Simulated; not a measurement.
input.yaml

```yaml
crystal:
  periodic: [false, false, false]
  atoms:
    - { symbol: B, position_ang: [-0.002901, 0.250429, 0.066085] }
    - { symbol: F, position_ang: [-0.007998, 0.557778, 1.355654] }
    - { symbol: H, position_ang: [1.060405, 0.184906, -0.493339] }
    - { symbol: H, position_ang: [-1.06323, 0.113809, -0.485891] }
    - { symbol: H, position_ang: [0.068205, -2.06619, 0.652718] }
    - { symbol: H, position_ang: [0.056918, -1.566632, 1.168974] }
basis:
  gaussian: { orbitals: def2-SVPD }
hamiltonian:
  xc: pbe0
  dispersion: d4
relax:
  f_tol: 0.03
  max_steps: 50
```

Launched with:

```bash
$ dft run input.yaml --threads 1 --pin off --max-ram 2048MiB --backend cpu --events-out ev --progress --plain --runs-dir out
```

Hardware: 1 thread of Arm Neoverse V1, with other jobs on the host.

Task: Roughly how long does this run take, and how much memory?

Result: 16 s, with a peak of 0.11 GiB, for 10 ionic steps.
